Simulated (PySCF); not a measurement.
## Bond dissociation energies of 1,1-difluoroethane

Molecule: 1,1-difluoroethane, `CC(F)F` (C2H4F2). Non-hydrogen atoms are numbered in `[CH3:1][CH:2]([F:3])[F:4]`.

Level of theory: M06-2X/def2-TZVP single points in PySCF, grid level 3; every species was optimised with PBE0-D3(BJ)/def2-SVP. Thermal corrections: PBE0-D3(BJ)/def2-SVP frequencies, unscaled, ideal gas at 298.15 K and 1 bar, quasi-RRHO entropy.

| bond | r / Å | radicals | BDE(298 K) / kJ/mol | BDFE / kJ/mol | D₀ / kJ/mol | Dₑ / kJ/mol |
| --- | --- | --- | --- | --- | --- | --- |
| C1–C2 | 1.500 | CH3• + `F[CH]F` | 405 | 354 | 398 | 429 |
| C2–H | 1.105 | `C[C](F)F` + H• | 415 | 378 | 408 | 444 |
| C1–H | 1.099 | `[CH2]C(F)F` + H• | 435 | 396 | 427 | 467 |
| C2–F3 | 1.355 | `C[CH]F` + F• | 508 | 463 | 502 | 522 |

Homolysis to relaxed radicals in the gas phase; the table need not hold every single bond outside rings.

Lowest value: C1–C2 (405 kJ/mol); strongest: C2–F3 (508 kJ/mol).

Note: the order of C1–C2 and C2–H is undecided: the gaps lie inside the method's error (some 10 kJ/mol, one structure a species).

Run time: the PySCF run behind this (8 atoms in its input) took 6.1 min of wall time on one thread of Arm Neoverse V1, with a peak memory of 0.64 GiB. The host was shared, so the time is rough.
